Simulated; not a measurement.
# How the smallest direct gap on the k points sampled of hexagonal BN moves with the method

No measured value is used here.

```csv
level (code),value (eV)
LDA,[?]
BLYP,[?]
PBE,4.63
PBEsol,4.57
RPBE,4.71
r²SCAN,5.28
B3LYP (VWN-RPA form),[?]
HSE06,6.04
PBE0,6.79
r²SCAN0,7.19
Hartree–Fock,[?]
G0W0@PBE,6.55
```

Task: Complete the blanks.

Result: 
- LDA, value (eV): 4.49
- BLYP, value (eV): 4.67
- B3LYP (VWN-RPA form), value (eV): 6.39
- Hartree–Fock, value (eV): 13.75

At these levels the smallest gap is indirect and lower: LDA 4.04, BLYP 4.30, PBE 4.24, PBEsol 4.13, RPBE 4.35, r²SCAN 4.79, B3LYP (VWN-RPA form) 5.94, HSE06 5.54, PBE0 6.29, r²SCAN0 6.65, Hartree–Fock 13.12, G0W0@PBE 6.04 eV. Computed values are for a static lattice.  Values are at the measured cell. Cutoffs and k meshes differ between the levels. The program's density-functional and Hartree–Fock values are scalar-relativistic unless marked +SOC, with PAW data made under PBE.
